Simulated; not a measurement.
A barrier at the coupled-cluster level

Start structure (CH$_{7}$OSi, doublet), relaxed at PBE0-D4/def2-TZVP:

```xyz
10
angstrom
H -0.4045 1.7936 0.3394
C 0.2147 1.5461 -0.5304
O -0.1165 0.2862 -1.0780
Si -0.2706 -1.7051 0.9643
H 0.1274 2.3476 -1.2719
H 1.2535 1.4884 -0.2062
H -1.0296 0.3091 -1.3746
H -0.6435 -2.5906 2.1078
H -0.0926 -2.5244 -0.2609
H 0.9616 -0.9508 1.3105
```

The step: CH₄O ([CH3][OH]) + SiH₃ → CH₃O ([CH2][OH]) + SiH₄; bonds formed: H1–Si4; bonds broken: H1–C2. Basis: def2-TZVPP and def2-QZVPP; cores frozen in the correlated methods; orbitals are unrestricted. Extrapolation: Hartree–Fock as exp(−7.88 √X), correlation as X^−2.97. Energies below are by CCSD(T) at an estimated basis limit (MP2 extrapolated from triple and quadruple zeta, plus CCSD(T) − MP2 in triple zeta).

Task: What are the electronic barrier and the energy of the step, from the start structure to the end structure? (Judge from chemistry; the value comes from the calculation.)

Result: By the calculation: Barrier 0.893 eV; step energy 0.308 eV (uphill); reverse barrier, their difference, 0.584 eV. Barrier and step energy count from the start structure, the reverse barrier from the end structure.

The saddle point: One imaginary mode of 1158i cm⁻¹.
| pair | start (Å) | saddle (Å) | end (Å) |
| --- | --- | --- | --- |
| H1–Si4 | 3.56 | 1.66 | 1.48 |
| H1–C2 | 1.10 | 1.53 | 3.35 |

Zero-point energy (harmonic, PBE0-D4): ZPE is 2.029 eV at the start and 1.849 eV at the saddle, so the barrier goes from 0.893 to 0.712 eV.

T1 diagnostic: at most 0.017. ⟨S²⟩ of the unrestricted Hartree–Fock references: 0.75 to 0.78 (a pure state has 0.75).

Radical steps of this kind take place in plasma deposition and etching.

Labels in which every atom is bracketed show which atoms are joined, not bond orders.

For scale, one of the runs: CCSD(T)/def2-TZVPP, 202 basis functions, launched by `dft run in.yaml --threads 4 --pin off --events-out ev --progress --plain --max-ram 9574MiB`. Hardware: 4 CPU threads of an Arm Neoverse V2, shared host. Wall time 2.3 min; peak host memory 6.5 GiB.
